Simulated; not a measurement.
Input file:

```yaml
crystal:
  periodic: [false, false, false]
  atoms:
    - {symbol: P, position_ang: [0.000000, 0.000000, 0.000000]}
    - {symbol: H, position_ang: [0.000000, 0.000000, 1.148000]}
basis:
  gaussian: {orbitals: "6-31G*"}
magnetization: {spin_polarized: true, initial_magnetization: 2}
correlation: {method: bccd_t, electrons: outside_noble_gas}
scf: {lower_state_search: light}
output: {forces: true}
```

```sh
$ dft run in.yaml --threads 1 --pin off --events-out ev --progress --plain --max-ram 2393MiB
```

Log:

```
197 factors; integrals over basis functions are off by at most 5.9e-4 eV
mean field evaluation 1: about -9284.6085 eV, gradient 6.1e0 eV
mean field evaluation 2: about -9284.6120 eV, gradient 6.1e0 eV
mean field evaluation 4: about -9285.0096 eV, gradient 5.6e-1 eV
mean field evaluation 8: about -9285.0151 eV, gradient 6.9e-3 eV
mean field evaluation 16: about -9285.0091 eV, gradient 1.8e-1 eV
mean field -9285.01508078 eV, -341.2180106094 hartree, gradient 6.9e-7 eV, S^2 2.021880; 0 other end points of the search recorded, 0 dependent functions left out
5 core orbitals not correlated: weight in the atoms' cores, before any rotation towards them, 1.000 or more for the frozen orbitals, at most 0.000 for the correlated occupied ones
reference -9285.01508078 eV, -341.2180106094 hartree; 4, 2 occupied and 12, 14 virtual orbitals, 197 factors
second order -1.78642646 eV of doubles, -0.00000000 eV of singles
cycle   1  -2.15816780 eV  change   -3.7e-1 eV  update   4.5e-2
cycle   2  -2.29191356 eV  change   -1.3e-1 eV  update   1.8e-2
cycle   3  -2.29602097 eV  change   -4.1e-3 eV  update   5.8e-3
cycle   4  -2.29628587 eV  change   -2.6e-4 eV  update   1.5e-3
cycle   5  -2.29581054 eV  change    4.8e-4 eV  update   4.1e-4
cycle   6  -2.29592449 eV  change   -1.1e-4 eV  update   1.5e-4
cycle   7  -2.29596041 eV  change   -3.6e-5 eV  update   3.9e-5
cycle   8  -2.29593737 eV  change    2.3e-5 eV  update   9.9e-6
cycle   9  -2.29594323 eV  change   -5.9e-6 eV  update   2.2e-6
cycle  10  -2.29594245 eV  change    7.8e-7 eV  update   4.5e-7
perturbative correction -0.03890187 eV, -0.0014296174 hartree
the calculation of the forces begins
Total energy: -9287.34992510 eV, -341.3038145557 hartree
Atom 0 at     0.000000     0.000000     0.000000 Å, force     0.000000    -0.000000   -12.460795 eV/Å
Atom 1 at     0.000000     0.000000     1.148000 Å, force    -0.000000     0.000000    12.460795 eV/Å
Dipole moment:    -0.000000     0.000000     0.231395 e Å
```

Forces (eV/Å):
```
P     0.000   0.000 -12.461
H     0.000   0.000  12.461
```

Ran on 1 thread of Intel Xeon, shared host: 1 s wall, 0.14 GiB peak host memory.
